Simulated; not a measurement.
A nudged elastic band was laid between two geometries of ClH$_{3}$MgO (6 atoms, charge 0, multiplicity 1).

Computed with an electronic-structure code, RKS PBE-D4/def2-SVPD.

```json
{"movable images": "7", "climbing image": "yes", "spring": "5.0 eV/Å²", "optimiser": "quadratic models (default)", "start path": "through a guess of the saddle point", "force threshold": "0.05 eV/Å", "iteration limit": "60", "end points": "relaxed"}
```

First end point:

```xyz
6
Properties=species:S:1:pos:R:3
Mg -0.658 0.166 -0.896
H -1.464 1.547 -1.488
Cl -0.043 -2.056 -0.944
H 0.838 0.786 1.570
O 0.503 0.242 0.841
H 0.823 -0.686 0.917
```

Last end point:

```xyz
6
Properties=species:S:1:pos:R:3
Mg 0.017 -0.689 -0.276
H -0.888 1.353 -0.719
Cl -0.928 -1.635 -2.063
H -0.484 1.489 -0.069
O 0.859 -0.074 1.219
H 1.423 -0.444 1.907
```

(1) Which bonds break or form, and what moves?

(2) Give the energies along the band, and the barrier.

(3) What is the geometry of the highest image?

(4) What are the harmonic wavenumbers there?

## Answers

(1) Bonds broken: H4–O5. Bonds formed: H2–H4. ClH3MgO becomes ClHMgO + H2.

(2) The run converged. The highest image is number 5 of 0 to 8, 0.45 eV above the first end and 0.51 eV above the last; the last end lies 0.06 eV below the first. A vibrational analysis at the climbing image gives one clearly imaginary mode, 911i cm⁻¹: a first-order saddle point. The orbitals stay closed-shell, which can raise the energy where a bond breaks towards radicals; this wasn't checked here.

```csv
image,path coordinate (Å),energy (eV),H4–O5 (Å),H2–H4 (Å)
0,0.00,0.00,0.97,3.90
1,0.60,0.03,0.97,3.41
2,1.19,0.08,0.97,2.89
3,1.79,0.14,0.98,2.35
4,2.38,0.24,1.00,1.77
5,2.98,0.45,1.21,1.09
6,3.49,0.15,1.66,0.82
7,4.01,-0.03,2.04,0.78
8,4.52,-0.06,2.43,0.78
```

(3) 
```xyz
6
Properties=species:S:1:pos:R:3
Mg -0.321 -0.492 -0.668
H -0.646 1.340 -0.410
Cl -0.718 -2.217 -2.028
H -0.018 1.047 0.434
O 0.536 0.114 0.972
H 1.168 0.208 1.700
```

(4) 911i, 116, 138, 189, 385, 620, 627, 970, 1164, 1546, 1827, 3799 cm⁻¹.

Time of the run: 58 s on 2 threads of Intel(R) Xeon(R) 6975P-C (Granite Rapids) (shared host), peak memory 0.18 GiB.
